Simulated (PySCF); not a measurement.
Two spin states of each member, diradicals and antiaromatic rings. Isolated molecules, 0 K electronic values unless said otherwise. Strings in code marks are SMILES.

Level of theory: PySCF with B3LYP-D3(BJ)/def2-TZVP. All candidates: neutral, multiplicity 3. 

The highest occupied spin orbital comes out as -5.52 eV and the dipole moment comes out as 0.00 D.

Question: Identify which member has these values.
(A) `[CH2]C(=C)C([CH2])=C`
(B) `[CH2][SiH2][CH2]`
(C) `C1=C[SiH]=C1`
(D) `[CH2]C[CH2]`

Answer: A, `[CH2]C(=C)C([CH2])=C`. The others give `[CH2][SiH2][CH2]`: -6.52 eV, 0.66 D; `[CH2]C[CH2]`: -5.69 eV, 0.21 D; `C1=C[SiH]=C1`: -5.57 eV, 0.78 D
